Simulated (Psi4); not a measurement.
**C2HF2 (SMILES F/[C]=C\F) at UHF/6-31+G(d,p) (spherical functions, sweep point 5)**

What is the vertical ionisation energy of C2HF2 at UHF/6-31+G** (spherical functions, sweep point 5)? The job is set up through a Python script.

The results are computed with Psi4 1.11.

## Step 1: The structure to begin with

C2HF2 has 5 atoms, charge 0, and is taken as a doublet. SMILES: `F/[C]=C\F`. The shape is that of a PBE0-D4/def2-TZVP optimisation.

Bond lengths: F1–C2 1.295 Å, C2–C3 1.313 Å, C3–F4 1.341 Å, C3–H5 1.080 Å. Angles: F1–C2–C3 131.7°, C2–C3–F4 122.5°, C2–C3–H5 122.5°, F4–C3–H5 115.0°.

## Step 2: A single-point energy at UHF/6-31+G(d,p) (spherical functions, sweep point 5)

Contents of calc.py:

```python
import psi4

psi4.set_memory('1600 MB')
psi4.set_num_threads(1)
psi4.core.set_output_file('psi4.out', False)

mol = psi4.geometry("""
0 2
F     -1.049400     0.476000    -1.486200
C     -0.104000    -0.180300    -0.893200
C      0.314100    -0.175100     0.351300
F     -0.242000     0.599600     1.294700
H      1.131100    -0.793900     0.692000
symmetry c1
""")

options = {'basis': '6-31+G**', 'reference': 'uhf', 'puream': True, 'scf_type': 'pk', 'maxiter': 150}
psi4.set_options(options)

energy_value = psi4.energy('hf')
print(f'hf energy: {energy_value:.10f} Eh')
```

Run with:

```bash
$ python calc.py
```

psi4.out:

```text
[...]
  Running in c1 symmetry.
[...]
  Nuclear repulsion =  105.172287960064480
[...]
  Multiplicity = 2
[...]
  Nalpha       = 16
  Nbeta        = 15
[...]
    Number of basis functions: 77
[...]
   @UHF iter   1:  -275.01549134358186   -7.10763e-01   4.14963e-03 ADIIS/DIIS
[...]
   @UHF iter  14:  -275.08597845784203   -5.24369e-08   5.29140e-07 DIIS
[...]
   @S^2 Observed:                9.495140907E-01
[...]
    Orbital Energies [Eh]
    ---------------------
    Alpha Occupied:
       1A    -26.370255     2A    -26.334938     3A    -11.377689
       4A    -11.340410     5A     -1.698089     6A     -1.645291
       7A     -1.088956     8A     -0.877250     9A     -0.796028
      10A     -0.773923    11A     -0.759500    12A     -0.724781
      13A     -0.692775    14A     -0.610649    15A     -0.496402
      16A     -0.422515
    Alpha Virtual:
      17A      0.073451    18A      0.091576    19A      0.101273
      20A      0.109070    21A      0.126154    22A      0.137831
      23A      0.154451    24A      0.215309    25A      0.216402
[...]
  @UHF Final Energy:  -275.08597845784203
   => Energetics <=
    Nuclear Repulsion Energy =            105.1722879600644802
    One-Electron Energy =                -589.2350849061469944
    Two-Electron Energy =                 208.9768184882404967
    Total Energy =                       -275.0859784578420317
  UHF NO Occupations:
  HONO-2 :   14  A 1.9980167
  HONO-1 :   15  A 1.8995014
[...]
 Multipole Moments:
 ------------------------------------------------------------------------------------
     Multipole            Electronic (a.u.)      Nuclear  (a.u.)        Total (a.u.)
 ------------------------------------------------------------------------------------
 L = 1.  Multiply by 2.5417464519 to convert [e a0] to [Debye]
 Dipole X            :         -1.4002047            1.9641372            0.5639325
 Dipole Y            :          1.0060940           -1.5273652           -0.5212712
 Dipole Z            :         -0.7649274            0.6871026           -0.0778248
 Magnitude           :                                                    0.7718810
[...]
```

Standard output:

```text
hf energy: -275.0859784578 Eh
```

Wall time 1.9 s (1 thread of Intel Xeon 6975P-C (Granite Rapids), shared host); peak memory 0.25 GiB.

## Step 3: The singlet cation

Contents of calc.py:

```python
import psi4

psi4.set_memory('1600 MB')
psi4.set_num_threads(1)
psi4.core.set_output_file('c2hf2.out', False)

geom = psi4.geometry("""
1 1
F     -1.049400     0.476000    -1.486200
C     -0.104000    -0.180300    -0.893200
C      0.314100    -0.175100     0.351300
F     -0.242000     0.599600     1.294700
H      1.131100    -0.793900     0.692000
symmetry c1
""")

psi4.set_options({
    'basis': '6-31+G**',
    'reference': 'rhf',
    'puream': True,
    'scf_type': 'pk',
})

e_tot, wfn = psi4.energy("hf", return_wfn=True)
print(f'hf energy: {e_tot:.10f} Eh')
```

Run with:

```bash
$ python calc.py
```

c2hf2.out:

```text
[...]
  Running in c1 symmetry.
[...]
  Nuclear repulsion =  105.172287960064480
[...]
  Multiplicity = 1
[...]
  Nalpha       = 15
  Nbeta        = 15
[...]
    Number of basis functions: 77
[...]
   @RHF iter   1:  -274.54166961615130   -2.36942e-01   5.58365e-03 DIIS/ADIIS
[...]
   @RHF iter  10:  -274.65992803218330   -4.31490e-08   4.77357e-07 DIIS
[...]
    Orbital Energies [Eh]
    ---------------------
    Doubly Occupied:
       1A    -26.713944     2A    -26.620233     3A    -11.775272
       4A    -11.690159     5A     -2.008498     6A     -1.917038
       7A     -1.394302     8A     -1.168439     9A     -1.072258
      10A     -1.065158    11A     -1.040096    12A     -0.995558
      13A     -0.971685    14A     -0.888442    15A     -0.727293
[...]
  @RHF Final Energy:  -274.65992803218330
   => Energetics <=
    Nuclear Repulsion Energy =            105.1722879600644802
    One-Electron Energy =                -579.5676684829028318
    Two-Electron Energy =                 199.7354524906550921
    Total Energy =                       -274.6599280321833021
[...]
 Multipole Moments:
 ------------------------------------------------------------------------------------
     Multipole            Electronic (a.u.)      Nuclear  (a.u.)        Total (a.u.)
 ------------------------------------------------------------------------------------
 L = 1.  Multiply by 2.5417464519 to convert [e a0] to [Debye]
 Dipole X            :         -0.8222568            1.9641372            1.1418804
 Dipole Y            :          0.2953166           -1.5273652           -1.2320485
 Dipole Z            :         -1.4317084            0.6871026           -0.7446059
 Magnitude           :                                                    1.8374636
[...]
```

The script printed:

```text
hf energy: -274.6599280322 Eh
```

Run time: 1.7 s. Hardware: 1 thread of Intel Xeon 6975P-C (Granite Rapids), shared host; peak memory 0.25 GiB.

## Step 4: Outcome

At UHF/6-31+G** (spherical functions, sweep point 5):

| quantity | value |
| --- | --- |
| doublet C2HF2: total energy | -275.08598 Eh |
| doublet C2HF2: dipole moment | 1.96 D |
| doublet C2HF2: HOMO energy (highest over α and β) | -11.07 eV |
| doublet C2HF2: LUMO energy (lowest over α and β) | 1.19 eV |
| doublet C2HF2: ⟨S²⟩ | 0.950 |
| singlet cation: total energy | -274.65993 Eh |
| singlet cation: HOMO energy | -19.79 eV |
| singlet cation: LUMO energy | -9.44 eV |
| singlet cation: HOMO–LUMO gap | 10.35 eV |
| vertical ionisation energy (to the singlet cation) | 11.593 eV |

Removing an electron at fixed nuclei costs 11.59 eV (267 kcal/mol). Only the singlet of the ionised species was computed; a triplet could lie lower. ⟨S²⟩ (doublet C2HF2) is 0.95 where a pure doublet has 0.75: the reference is spin-contaminated.
